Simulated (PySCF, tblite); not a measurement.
Isomers of C5H15P, one GFN2-xTB conformer each. Single-point energies are computed at PBE0/pcSseg-1 (PySCF, gas phase, no added dispersion term), electronic only.

Problem. Rank them by PBE0/pcSseg-1 energy, lowest first (kJ/mol).
A. `CC[PH](C)(C)C`
B. `CP(C)(C)(C)C`

Solution. B (0.0), A (3.5).

Neighbours about 10 kJ/mol apart or less (CP(C)(C)(C)C and CC[PH](C)(C)C) can change places with a better method, another conformer or zero-point energy. GFN2-xTB itself gives, in the same order: 36.2, 0.0. GFN2-xTB puts CC[PH](C)(C)C lowest instead.

Problem. Which frontier levels, dipoles and rotational constants go with these structures?

Solution. 
| SMILES | HOMO (eV, PBE0/pcSseg-1) | LUMO (eV) | dipole (D) | A, B, C (MHz) |
| --- | --- | --- | --- | --- |
| CP(C)(C)(C)C | -5.59 | 1.18 | 0.00 | 2810, 2301, 2297 |
| CC[PH](C)(C)C | -5.68 | 1.26 | 0.17 | 3254, 1963, 1816 |

Problem. What happens when harmonic zero-point energies from GFN2-xTB frequencies are added?

Solution. 
```
       SMILES  ZPE (kJ/mol)  electronic (kJ/mol)  with ZPE (kJ/mol)
 CP(C)(C)(C)C         481.7                  0.0                0.0
CC[PH](C)(C)C         482.2                  3.5                4.0
```

The zero-point energies span 0.5 kJ/mol. The order is unchanged.

Wall times with 21 atoms in the input, where recorded: PBE0/pcSseg-1 NMR shielding in PySCF (2 runs), 33 to 40 s each. They ran on one thread of Arm Neoverse V1 (where recorded). The times give a sense of scale. Some hosts were shared with other jobs, which can slow a run.
